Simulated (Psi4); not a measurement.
# UHF/6-31G(d) (density fitting, Cartesian functions) run of BClH2N (SMILES N[B]Cl)

We compute a short trajectory of BClH2N. 

The results are computed with Psi4 1.11.

## 1. The structure to begin with

BClH2N has 5 atoms, charge 0, and is taken as a doublet. As SMILES, `N[B]Cl`. The coordinates come from a PBE0-D4/def2-TZVP relaxation. The run starts from this shape.

Bond lengths: N1–B2 1.376 Å, B2–Cl3 1.746 Å, N1–H4 1.005 Å, N1–H5 1.010 Å. Angles: N1–B2–Cl3 124.3°, B2–N1–H4 122.3°, B2–N1–H5 123.4°, H4–N1–H5 114.3°.

## 2. A short trajectory at UHF/6-31G(d) (density fitting, Cartesian functions)

run.py

```python
import numpy as np
from ase.calculators.psi4 import Psi4
from ase import Atoms
from ase import units
from ase.md.velocitydistribution import MaxwellBoltzmannDistribution, Stationary
from ase.md.verlet import VelocityVerlet

mol = Atoms(['N', 'B', 'Cl', 'H', 'H'], positions=[
    [-0.334000, 0.412100, -0.256700],
    [-0.098400, -0.544600, 0.704400],
    [1.343200, -1.526200, 0.784600],
    [-1.176700, 0.959900, -0.273100],
    [0.315800, 0.625100, -1.000600],
])
calc = Psi4(atoms=mol, method='hf', basis='6-31G*', memory='1600MB', num_threads=1, charge=0, multiplicity=2, label='bclh2n', reference='uhf')
mol.calc = calc

MaxwellBoltzmannDistribution(mol, temperature_K=600.0, rng=np.random.default_rng(278))
Stationary(mol)
dyn = VelocityVerlet(mol, 0.25 * units.fs)
def show():
    ep, ek = mol.get_potential_energy(), mol.get_kinetic_energy()
    print(f'step {dyn.nsteps:3d}  Epot {ep:14.6f}  Ekin {ek:9.6f}  Etot {ep + ek:14.6f} eV  T {mol.get_temperature():7.1f} K')
dyn.attach(show)
dyn.run(40)
```

Launch:

```
$ python run.py
```

bclh2n.dat:

```text
gradient() will perform analytic gradient computation.

   => Loading Basis Set <=

    Name: 6-31G*
    Role: ORBITAL
    Keyword: BASIS

         ---------------------------------------------------------
                                   SCF
                              UHF Reference
                        1 Threads,   1525 MiB Core
         ---------------------------------------------------------

  ==> Geometry <==

    Molecular point group: c1
    Full point group: C1

    Geometry (in Angstrom), charge = 0, multiplicity = 2:

[... 94 lines left out ...]
   @DF-UHF iter SAD:  -539.18752049120292   -5.39188e+02   0.00000e+00
[... 4 lines left out ...]
   @DF-UHF iter   5:  -539.80100925391901   -1.15241e-04   7.38377e-05 DIIS
[... 4 lines left out ...]
   @DF-UHF iter  10:  -539.80105975573611   -7.55060e-08   1.20243e-06 DIIS
[... 4 lines left out ...]
   @DF-UHF iter  15:  -539.80105976509344   -7.95808e-13   3.86955e-09 DIIS
[... 7 lines left out ...]
   @S   Expected:                5.000000000E-01
[... 51 lines left out ...]
    One-Electron Energy =                -896.8875741768123362
[... 27 lines left out ...]
 Dipole Z            :          1.9310888           -2.3866503           -0.4555615
[... 37 lines left out ...]
  ==> DFJKGrad: Density-Fitted SCF Gradients <==

    Gradient:                    1
    J tasked:                  Yes
    K tasked:                  Yes
    wK tasked:                  No
    Integrals threads:           1
    Memory [MiB]:             1144
    Schwarz Cutoff:          1E-12
    Fitting Condition:       1E-10

   => Auxiliary Basis Set <=

  Basis Set: (6-31G* AUX)
    Blend: CC-PVDZ-JKFIT
    Number of shells: 102
    Number of basis functions: 342
    Number of Cartesian functions: 342
    Spherical Harmonics?: false
    Max angular momentum: 3

  -Total Gradient:
     Atom            X                  Y                   Z
    ------   -----------------  -----------------  -----------------
       1        0.050504989143    -0.037313517232    -0.015921694433
       2       -0.012814229924     0.007861295520     0.007475129045
       3        0.001433594269    -0.000050619557    -0.003196144668
       4       -0.031515146985     0.022665368530     0.009188025250
       5       -0.007609206510     0.006837472734     0.002454684807

	total time  =          0 seconds =       0.00 minutes
```

Wall time 19 s (1 thread of Intel Xeon 6975P-C (Granite Rapids), shared host); peak memory 0.23 GiB.

Step by step:

```
step  potential energy change (eV)  largest force (eV/Å)
   0                        0.0000                0.7163
   2                        0.0133                1.2843
   4                        0.0382                1.8794
   6                        0.0655                2.2799
   8                        0.0867                2.7132
  10                        0.0964                2.9424
  12                        0.0940                2.9375
  14                        0.0839                2.7012
  16                        0.0747                2.3089
  18                        0.0759                1.9815
  20                        0.0922                2.0490
  22                        0.1197                2.4970
  24                        0.1451                2.9238
  26                        0.1535                3.0548
  28                        0.1393                2.7628
  30                        0.1103                2.0753
  32                        0.0827                1.2097
  34                        0.0697                0.9409
  36                        0.0755                1.8624
  38                        0.0954                2.7022
  40                        0.1199                3.3312
```

## 3. Outcome

At UHF/6-31G* (density fitting, Cartesian functions):

| quantity | value |
| --- | --- |
| potential energy of the last frame | -539.80106 Eh |
